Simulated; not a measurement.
`C=C/C=C/C` + H₂ → `C=CC` + `C=C` at 600 K and 1 bar (hydrogenolysis of a C–C bond).

Calculated with an electronic-structure code (gas phase, PBE0-D4/def2-TZVP geometries, no zero-point term in ΔE). CCSD(T)/CBS is the MP2 limit (def2-TZVPP, def2-QZVPP) plus CCSD(T) − MP2 in def2-TZVPP, frozen cores. This one scheme is used for every species. One conformer a species, not always the lowest.

```csv
species,CCSD(T)/CBS energy (Eh),H − E (kJ/mol),S (J/(mol·K))
`C=C/C=C/C`,-195.04287,356.5,406.3
H₂,-1.17544,43.9,150.8
`C=CC`,-117.74610,248.6,323.1
`C=C`,-78.48111,161.6,257.2
```

H − E and S are ideal-gas, rigid-rotor, harmonic terms from PBE0-D4/def2-TZVP, for one conformer and one mirror image of each species. For small species the MP2-based limit differs from directly extrapolated CCSD(T) by up to some mEh (0.8 for H₂); such offsets cancel only in part. 1 Eh = 2625.50 kJ/mol, R = 8.31446 J/(mol·K).

Q: By hand: ΔE, ΔH, ΔS and ΔG.

A: ΔE = (-117.74610) + (-78.48111) − (-195.04287) − (-1.17544) = -0.00890 Eh = -23.4 kJ/mol. Δ(H − E) = 248.6 + 161.6 − 356.5 − 43.9 = 9.8, so ΔH = -13.6 kJ/mol. ΔS = 323.1 + 257.2 − 406.3 − 150.8 = 23.2 J/(mol·K). ΔG = -13.6 − 600 × (23.2)/1000 = -27.5 kJ/mol.

Q: By hand: the equilibrium constant, and the temperature at which ΔG would vanish if ΔH and ΔS stayed fixed.

A: log₁₀ K = −ΔG/(RT ln 10) = 2.4. ΔH and −TΔS have one sign here, so there is no such temperature.

TΔS isn't small against ΔH here. A doubt of 5 kJ/mol in ΔE shifts log₁₀ K by 0.4 here. Other conformers and mirror images would add mixing entropy, several J/(mol·K) or more a flexible species. These are equilibria of isolated gas molecules and say nothing of rates. Largest T1 diagnostic: 0.011 (customary marks: 0.02 for closed shells, 0.045 for open ones).

Wall times of runs on species here (2 to 13 atoms): PBE0-D4/def2-TZVPP single point (4 runs), 0.05 to 2.4 s each; CCSD(T)/def2-TZVPP single point (4 runs), 0.1 s to 2.5 min each; PBE0-D4/def2-TZVP relaxation (4 runs), 0.15 to 23 s each; PBE0-D4/def2-TZVP vibrational analysis (4 runs), 0.15 s to 2.5 min each. They ran on 2 to 4 threads of AMD EPYC 7R13 or Arm Neoverse V1 (where recorded). Some hosts were shared, and the program was a development build.
